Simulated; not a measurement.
Breaking the Al1–H2 bond in AlH3 (SMILES [AlH3]) (multiplicity 1 held, fragments rigid). Energies count from the point at 1.580 Å.
Geometry at that point (charge 0, multiplicity 1):
```xyz
4

Al     0.00000     0.00000     0.00000
H      1.57335    -0.14615    -0.00158
H     -0.91324    -1.28949     0.00099
H     -0.66010     1.43564     0.00058
```

| level | energy at R = 5.056 Å (kcal/mol) | minus FCI/cc-pV(D+d)Z | cost |
|---|---|---|---|
| R-MP2/cc-pV(D+d)Z | 117.04 | 32.85 | - |
| R-SCS-MP2/cc-pV(D+d)Z | 109.60 | 25.41 | - |
| U-SCS-MP2/cc-pV(D+d)Z | 83.75 | -0.43 | - |
| R-CCSD/cc-pV(D+d)Z | 90.19 | 6.00 | - |
| U-CCSD/cc-pV(D+d)Z | 84.21 | 0.03 | - |
| R-CCSD(T)/cc-pV(D+d)Z | 78.39 | -5.80 | - |
| U-CCSD(T)/cc-pV(D+d)Z | 84.23 | 0.05 | - |
| R-CCSDT/cc-pV(D+d)Z | 84.45 | 0.27 | - |
| R-CCSDT(Q)/cc-pV(D+d)Z | 83.89 | -0.30 | - |
| CASSCF(2,2)/cc-pV(D+d)Z | 76.74 | -7.45 | - |
| SC-NEVPT2 on CASSCF(2,2)/cc-pV(D+d)Z | 81.23 | -2.95 | ×1 |
| FIC-NEVPT4(SD) on CASSCF(2,2)/cc-pV(D+d)Z | 83.79 | -0.39 | ×1 |
| FIC-MRCISD on CASSCF(2,2)/cc-pV(D+d)Z | 83.90 | -0.28 | - |
| FCI/cc-pV(D+d)Z | 84.18 | 0.00 | - |

 Full CI is exact for the correlated electrons in its own basis alone.

The rows run from 76.74 (CASSCF(2,2)/cc-pV(D+d)Z) to 117.04 kcal/mol (R-MP2/cc-pV(D+d)Z). In cc-pV(D+d)Z the value moves R-MP2 117.04, R-CCSD 90.19, R-CCSD(T) 78.39, a shift of -38.65 from R-MP2 to R-CCSD(T). At this long bond R-CCSD ends too high and R-CCSD(T) falls too low (full CI gives 84.18 kcal/mol), which is a failure of these methods on a closed-shell reference and not the bond's true energy.

R- and RO- levels are restricted; in cc, def2 and unpolarised 6-31G sets they are followed outwards from rest. Unrestricted levels (U-) break spin symmetry where that is lower. Active spaces are followed from a long bond inwards. Full CI gives the lowest state of the spin. Levels need not reach the same state.

Cores are frozen in the correlated methods.

Doubts at one or more of the structures used: a restricted determinant that unrestricted orbitals would lower (R-MP2/cc-pV(D+d)Z, R-SCS-MP2/cc-pV(D+d)Z, R-CCSD/cc-pV(D+d)Z, R-CCSD(T)/cc-pV(D+d)Z, R-CCSDT/cc-pV(D+d)Z, R-CCSDT(Q)/cc-pV(D+d)Z); a spin-contaminated determinant (U-SCS-MP2/cc-pV(D+d)Z, U-CCSD/cc-pV(D+d)Z, U-CCSD(T)/cc-pV(D+d)Z); other coupled-cluster roots lie near (R-CCSD/cc-pV(D+d)Z, R-CCSD(T)/cc-pV(D+d)Z, R-CCSDT/cc-pV(D+d)Z, R-CCSDT(Q)/cc-pV(D+d)Z); T1 above 0.05 (R-CCSD/cc-pV(D+d)Z, R-CCSD(T)/cc-pV(D+d)Z, R-CCSDT/cc-pV(D+d)Z, R-CCSDT(Q)/cc-pV(D+d)Z).

Programs: an electronic-structure code (Gaussian basis) for Hartree–Fock, density functionals and correlated methods.

Costs are rough ratios of core time to FIC-NEVPT4(SD) on CASSCF(2,2)/cc-pV(D+d)Z (about 0.8 s over the structures, on one shared machine); a dash marks a level with no comparable run of its own.

The program is a code for electronic structure.
